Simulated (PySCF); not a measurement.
Lewis adducts of In(F)3. Isolated molecules, 0 K electronic values unless said otherwise. One relaxed conformer stands for each flexible species; it need not be the lowest. Strings in code marks are SMILES.

Quantity: electronic binding energy of the ligand (relaxed singlet parts, no counterpoise or zero-point term), in eV.

Case: CH3CN: [In(F)3(CH3CN)]. The other species in the difference include `[F][In]([F])[F]` (neutral, multiplicity 1). Geometry of [In(F)3(CH3CN)] (neutral, multiplicity 1, Å):

```xyz
10

In     0.0154    -0.0054    -0.0052
F     -1.0590    -1.1316    -1.1829
F      0.2010     1.8837    -0.4603
F      0.1538    -0.5128     1.8745
C      4.4471    -1.5092    -1.4592
C      3.1404    -1.0658    -1.0305
N      2.0993    -0.7124    -0.6889
H      4.5040    -1.4855    -2.5569
H      4.6226    -2.5364    -1.1086
H      5.2182    -0.8462    -1.0412
```

**Question.** What electronic binding energy of the ligand (relaxed singlet parts, no counterpoise or zero-point term) does PBE-D3(BJ)/def2-TZVP // PBE0-D4/def2-SVP (PySCF) give?

**Answer.** 1.01 eV.
